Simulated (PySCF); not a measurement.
Simulated C 1s region for butylamine, `CCCCN`, binding energy against the vacuum level.

Every computed line was given a Gaussian of 1.0 eV full width at half maximum and an area set by the number of equivalent atoms; the highest printed point is 100. Computed, not measured: delta-SCF UKS SCAN, pcX-2 on the ionised atom, pcseg-1 elsewhere, spin-free X2C in PySCF 2.14.0.

(binding energy (eV), intensity): (288.9, 0), (289.0, 0), (289.1, 1), (289.2, 2), (289.3, 3), (289.4, 5), (289.5, 9), (289.6, 14), (289.7, 22), (289.8, 31), (289.9, 43), (290.0, 56), (290.1, 69), (290.2, 82), (290.3, 91), (290.4, 98), (290.5, 100), (290.6, 98), (290.7, 93), (290.8, 86), (290.9, 77), (291.0, 69), (291.1, 60), (291.2, 52), (291.3, 44), (291.4, 37), (291.5, 30), (291.6, 24), (291.7, 18), (291.8, 13), (291.9, 9), (292.0, 6), (292.1, 4), (292.2, 2), (292.3, 1), (292.4, 1), (292.5, 0), (292.6, 0), (292.7, 0)

How many maxima does the curve show, and how many computed lines lie under it?

The curve has 1 maximum (at 290.5 eV). Under it lie 4 lines from 4 inequivalent carbon sites. At this width some lines have no maximum of their own.

Decompose the envelope and assign each component. Numbering: `[CH3:1][CH2:2][CH2:3][CH2:4][NH2:5]`.

```csv
position (eV),relative area,line,atoms,environment
290.32,1,C 1s,C3,chain CH2 carbon
290.50,1,C 1s,C2,chain CH2 carbon
290.51,1,C 1s,C1,methyl carbon
291.22,1,C 1s,C4,sp3 carbon bound to nitrogen
```

Lowest listed C 1s: C3, bonded to 2 C and 2 H. Highest, 0.90 eV above it: C4, bonded to N, C and 2 H. The widest gap between neighbouring values is 0.71 eV, between 290.51 and 291.22 eV. Summing the Pauling electronegativity differences to the bonded atoms, each weighted by its formal bond order, gives -0.70 for the lowest site and -0.21 for the highest; no listed site has a larger sum than the highest. The smallest sum, -1.05, belongs to C1, 0.19 eV above the lowest. The values 290.50 and 290.51 eV lie too close for their order to be trusted.

No satellites, vibrations or lifetime broadening are included. Isolated species at its PBE0-D3(BJ)/def2-SVP geometry (one conformer only).

Time: 38 s of wall time. Hardware: Arm Neoverse V1, one thread (shared host).

Conformer computed: `[CH3:1][CH2:2][CH2:3][CH2:4][NH2:5]`: C1–C2–C3–C4 179°, C2–C3–C4–N5 178°, H–N5–C4–C3 64°, H–N5–C4–C3 -179°.
